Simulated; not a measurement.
The same path of AlH3O (5 atoms, charge 0, multiplicity 1) was run twice with different band settings. Lost on the way: Al1–H2, Al1–H3. Made: H2–H3.

Computed with RKS BLYP-D4/def2-mTZVP.

Relaxed end points:

```xyz
5
Properties=species:S:1:pos:R:3
Al 0.353 -0.084 0.185
H 0.237 -0.186 1.768
H 1.690 0.212 -0.608
O -1.039 -0.301 -0.807
H -1.913 -0.488 -0.423
```

```xyz
5
Properties=species:S:1:pos:R:3
Al -0.729 -0.210 -2.186
H 1.108 0.025 1.107
H 1.707 0.126 1.543
O -1.012 -0.319 -0.484
H -1.746 -0.469 0.135
```

Common settings: climbing image yes; spring 5.0 eV/Å²; optimiser quadratic models (default); start path through a guess of the saddle point; force threshold 0.05 eV/Å; iteration limit 60; end points relaxed.

| run | movable images |
| --- | --- |
| 1 | 7 |
| 2 | 3 |

Problem. What does each run give, and how far can it be trusted?

Solution. Run 1: converged after 23 iterations, highest image 3.193 eV above the first end. Neighbouring images differ by up to 2.4 eV, so the band resolves the path poorly. A vibrational analysis at the climbing image gives one clearly imaginary mode, 1310i cm⁻¹: a first-order saddle point.
Run 2: converged after 59 iterations, highest image 3.270 eV above the first end. Neighbouring images differ by up to 3.3 eV, so the band resolves the path poorly. The order of the point at the top wasn't checked. So few images can step over the top or miss a turn of the path.
The orbitals stay closed-shell, which can raise the energy where a bond breaks towards radicals; this wasn't checked here.

Wall times: BLYP-D4/def2-mTZVP relaxation (2 runs, 5 atoms), 3.7 to 8.8 s each; BLYP-D4/def2-mTZVP vibrational analysis, 10 s; BLYP-D4/def2-mTZVP path search (2 runs, 5 atoms), 80 to 91 s each. They ran on one thread of Intel Xeon 6975P-C (Granite Rapids). Launch command: `dft run input.yaml --threads 1 --pin off --max-ram 2048MiB --backend cpu --events-out ev --progress --plain --runs-dir out`. This isn't a like-for-like benchmark. The hosts were shared, so the times are rough. The program was a development build.
